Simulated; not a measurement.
Relaxed structures of C3H6N (charge +1), singlet (PBE0-D4/def2-TZVP; forces vanish, vibrations not checked; lower isomers may exist, and structures with a doubtful reference or unclear bonds are left out; Å). Basis: def2-TZVPP; cores frozen in the correlated methods.

**Question.** Rank them by CCSD(T) energy, lowest first, and give each one's height above the lowest. Links in brackets join atoms within 1.22 times the sum of their covalent radii (1.1 for two metals). (Judge from chemistry; the value comes from the calculation.)
A.
C₃H₆N ([CH2][C][NH][CH3]), total charge +1
```
10
angstrom
C -1.0269 1.5106 -0.9071
C -0.5713 0.3867 -0.4949
C 0.9960 -0.8590 0.8668
N -0.1181 -0.7021 -0.0855
H -0.6154 1.9754 -1.7998
H -1.8325 2.0062 -0.3707
H -0.5477 -1.5603 -0.4328
H 1.7857 -1.4294 0.3783
H 1.3549 0.1266 1.1512
H 0.6278 -1.4002 1.7379
```
B.
C₃H₆N ([CH2][C][CH][NH3]), total charge +1
```
10
angstrom
C -1.0220 1.5438 -0.9033
C -0.5724 0.4007 -0.4961
C -0.1511 -0.7651 -0.1126
N 0.9718 -0.8664 0.8463
H -0.6145 2.0208 -1.7900
H -1.8224 2.0508 -0.3721
H -0.5458 -1.7219 -0.4288
H 1.7636 -1.3792 0.4465
H 1.3010 0.0668 1.1053
H 0.6918 -1.3503 1.7049
```
C.
C₃H₆N ([CH3][CH][C][NH2]), total charge +1
```
10
angstrom
C 1.0170 -0.8632 0.8846
C -0.5824 0.4224 -0.5056
C -0.1122 -0.6937 -0.0813
N -1.0487 1.5084 -0.9253
H -0.6860 1.9561 -1.7655
H -1.8116 1.9829 -0.4450
H -0.6064 -1.5811 -0.4835
H 1.7997 -1.4558 0.4059
H 1.4290 0.0879 1.2136
H 0.6552 -1.4244 1.7489
```

**Answer.** Computed: C (0.000 eV), A (0.176 eV), B (0.251 eV). Heights count from the lowest.

No T1 diagnostic of these runs exceeds 0.015.

For scale, one of the runs: CCSD(T)/def2-TZVPP, 208 basis functions, launched by `dft run in.yaml --threads 2 --pin off --events-out ev --progress --plain --max-ram 4352MiB`. The run took 78 s on 2 CPU threads of an Arm Neoverse V2 (shared host), with 2.9 GiB of host memory at its peak.
